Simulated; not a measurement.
in.yaml

```yaml
crystal:
  periodic: [false, false, false]
  atoms:
    - {symbol: Ge, position_ang: [0.000000, -0.033908, 0.336669]}
    - {symbol: C, position_ang: [0.000000, 0.076047, -1.633008]}
    - {symbol: H, position_ang: [0.000000, 1.264562, 1.179449]}
    - {symbol: H, position_ang: [0.000000, -0.931556, -2.046951]}
    - {symbol: H, position_ang: [0.894568, 0.602256, -1.968225]}
    - {symbol: H, position_ang: [-0.894568, 0.602256, -1.968225]}
basis:
  gaussian: {orbitals: 6-31G, fitting: {mean_field: def2-universal-jkfit}}
magnetization: {spin_polarized: true, initial_magnetization: 10}
correlation: {method: mp2, electrons: valence}
```

```sh
$ dft run in.yaml --threads 1 --pin off --events-out ev --progress --plain --max-ram 2393MiB
```

Task: What does the program do with this input?

Result: Converged. The settings were drawn as a stress test.
```
413 factors; integrals over basis functions are off by at most 8.3e-2 eV
mean field evaluation 1: about -57513.4586 eV, gradient 1.2e1 eV
mean field evaluation 2: about -57514.7851 eV, gradient 3.9e0 eV
mean field evaluation 4: about -57515.0148 eV, gradient 9.7e-1 eV
mean field evaluation 8: about -57515.1539 eV, gradient 2.0e-1 eV
mean field evaluation 16: about -57515.1601 eV, gradient 1.9e-2 eV
mean field evaluation 32: about -57515.3371 eV, gradient 4.3e-2 eV
mean field evaluation 64: about -57515.1602 eV, gradient 2.8e-2 eV
mean field evaluation 96: about -57515.0840 eV, gradient 8.4e-2 eV
mean field -57515.44563788 eV, -2113.6536418229 hartree, gradient 1.7e-6 eV, S^2 30.002440; 13 other end points of the search recorded, 0 dependent functions left out
10 core orbitals not correlated: weight in the atoms' cores, before any rotation towards them, 1.000 or more for the frozen orbitals, at most 0.000 for the correlated occupied ones
reference -57515.44563788 eV, -2113.6536418229 hartree; 16, 6 occupied and 20, 30 virtual orbitals, 413 factors
second order -5.53204057 eV of doubles, -0.00000000 eV of singles
Total energy: -57520.97767846 eV, -2113.8569405642 hartree
```

Run time: the MP2/6-31G run behind this (6 atoms in its input) took 3.7 s on one thread of Arm Neoverse V1. The host was shared, and the program was a development build.
